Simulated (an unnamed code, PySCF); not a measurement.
System: BCl3, charge 0, multiplicity 3. 
Coordinates optimised at B3LYP-D3(BJ)/def2-TZVP (unnamed code):
```xyz
4

B      0.5880     0.2873     0.1186
Cl     1.3930    -0.9110    -0.8878
Cl    -0.6200    -0.3488     1.4641
Cl    -0.9459     1.1753    -0.6112
```
Charge 0, spin multiplicity 3.

Dipole moments at this geometry, in debye (magnitudes).

| level | program | dipole (D) |
|---|---|---|
| SVWN5/def2-TZVPD | unnamed code | 1.27 |
| BLYP/def2-TZVPD | unnamed code | 1.24 |
| revPBE/def2-TZVPD | unnamed code | 1.29 |
| r2SCAN/def2-TZVPD | unnamed code | 1.31 |
| B97M-V/def2-TZVPD | unnamed code | 1.29 |
| B3LYP/def2-TZVPD | unnamed code | 1.31 |
| PBE0/def2-TZVPD | unnamed code | 1.34 |
| TPSSh/def2-TZVPD | PySCF | 1.31 |
| CAM-B3LYP/def2-TZVPD | PySCF | 1.36 |
| LC-wPBE/def2-TZVPD | unnamed code | ___ |
| wB97M-V/def2-TZVPD | unnamed code | 1.37 |
| wB97X-V/def2-TZVPD | unnamed code | 1.39 |
| CCSD(T)/aug-cc-pV(D+d)Z | unnamed code | ___ |

**Question.** What belongs in the gaps?

**Answer.** 
- LC-wPBE/def2-TZVPD, dipole (D): 1.42
- CCSD(T)/aug-cc-pV(D+d)Z, dipole (D): 1.38
